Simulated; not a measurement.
C2H6OS, charge -1, doublet, at the geometry of the source list (a state made from the parent by changing its charge; the spin is typed, not shown lowest) (a gas-phase anion, which may not be bound at this level); CCSD(T)/6-31G*.

Input for the program:
Input:
```yaml
crystal:
  periodic: [false, false, false]
  atoms:
    - {symbol: C, position_ang: [-1.28830000, 0.15540000, -0.46690000]}
    - {symbol: S, position_ang: [-0.07740000, -1.06060000, 0.22600000]}
    - {symbol: C, position_ang: [1.37230000, 0.08370000, 0.10760000]}
    - {symbol: O, position_ang: [-0.38780000, -1.16770000, 1.65000000]}
    - {symbol: H, position_ang: [-2.27000000, -0.30610000, -0.43540000]}
    - {symbol: H, position_ang: [-1.01340000, 0.37560000, -1.49180000]}
    - {symbol: H, position_ang: [-1.28760000, 1.05350000, 0.14070000]}
    - {symbol: H, position_ang: [1.16740000, 0.98730000, 0.67080000]}
    - {symbol: H, position_ang: [2.22850000, -0.42740000, 0.53590000]}
    - {symbol: H, position_ang: [1.55620000, 0.30630000, -0.93700000]}
basis:
  gaussian:
    orbitals: 6-31G*
total_charge: -1
magnetization: {spin_polarized: true, initial_magnetization: 1}
correlation: {method: ccsd_t, diis_vectors: 4}
```

It wrote (shortened):

```
Functional definition: HF
772 factors; integrals over basis functions are off by at most 8.9e-4 eV
mean field evaluation 1: about -15000.5306 eV, gradient 2.4e1 eV
mean field evaluation 2: about -15000.6630 eV, gradient 2.4e1 eV
mean field evaluation 4: about -15003.6140 eV, gradient 3.5e0 eV
mean field evaluation 8: about -15003.7450 eV, gradient 2.2e-1 eV
mean field evaluation 16: about -15000.5299 eV, gradient 2.4e1 eV
mean field evaluation 32: about -15003.7464 eV, gradient 5.3e-2 eV
mean field evaluation 64: about -15003.7461 eV, gradient 4.7e-2 eV
mean field evaluation 96: about -15002.6533 eV, gradient 6.5e0 eV
mean field evaluation 128: about -15002.3709 eV, gradient 8.1e-2 eV
mean field evaluation 160: about -15001.0483 eV, gradient 2.8e-1 eV
mean field evaluation 192: about -15001.3444 eV, gradient 4.0e-4 eV
mean field evaluation 224: about -14997.4286 eV, gradient 2.5e1 eV
mean field evaluation 256: about -15002.6390 eV, gradient 1.4e0 eV
mean field evaluation 288: about -15001.5488 eV, gradient 1.5e0 eV
mean field evaluation 320: about -15001.0212 eV, gradient 1.5e-1 eV
mean field evaluation 352: about -15000.4195 eV, gradient 1.5e-1 eV
mean field -15003.74689206 eV, -551.3775283784 hartree, gradient 9.2e-6 eV, S^2 0.764819; 11 other end points of the search recorded, 0 dependent functions left out
determinant -15003.74689206 eV, -551.3775283784 hartree, with singles and doubles -15020.66078056 eV, -551.9991023160 hartree
determinant -15003.33865317 eV, -551.3625258760 hartree, with singles and doubles -15020.37662610 eV, -551.9886598321 hartree
determinant -15002.37073681 eV, -551.3269556057 hartree, with singles and doubles -15019.59818425 eV, -551.9600526219 hartree
determinant -15001.34437344 eV, -551.2892374474 hartree, with singles and doubles -15018.68951759 eV, -551.9266597381 hartree
determinant -15001.02310600 eV, -551.2774310870 hartree, with singles and doubles -15018.26672189 eV, -551.9111222827 hartree
determinant -15000.41701961 eV, -551.2551578228 hartree, with singles and doubles -15017.84171776 eV, -551.8955036689 hartree
determinant -15003.74689206 eV, -551.3775283784 hartree, with singles and doubles -15020.66062249 eV, -551.9990965069 hartree
determinant -15003.33865317 eV, -551.3625258760 hartree, with singles and doubles -15020.37778784 eV, -551.9887025254 hartree
8 core orbitals not correlated
reference -15003.74689206 eV, -551.3775283784 hartree; 14, 13 occupied and 54, 55 virtual orbitals, 772 factors
second order -15.81377947 eV of doubles, -0.00000000 eV of singles
cycle   1  -16.91373238 eV  change   -2.0e-6 eV  update   2.7e-6
perturbative correction -0.50101763 eV, -0.0184120584 hartree
Total energy: -15021.16164207 eV, -552.0175086372 hartree
```
